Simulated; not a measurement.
Results of HSE06 (PAW) for fcc Ir.

Bulk and slab are held at their r²SCAN geometries, which leaves HSE06 forces of up to 0.28 eV/Å in the slab. The unreconstructed slab of the (111) face has 6 atoms, two equal faces of 6.402 Å² each and an energy of -71619.4084 eV. A bulk cell of 3 atoms with the same orientation and in-plane k mesh has -35810.8024 eV. Energies are extrapolated to zero smearing.

Run with plane-wave cutoff 500 eV, 12×12×1 k mesh (along the axes of the cell as run), Fermi–Dirac smearing 0.1 eV, scalar-relativistic PAW data made under PBE.

Worked out: γ = (E_slab − N E_bulk per atom)/2A = [-71619.4084 − 6 × (-35810.8024/3)]/(2 × 6.402) = 0.1715 eV/Å². With 16.022 J/m² per eV/Å² this is 2.75 J/m², or 1.10 eV per surface cell and face.

Note: exact exchange on metals is sensitive to the k mesh and can open a false gap; the run warned that its exchange threshold was loose for the stress.
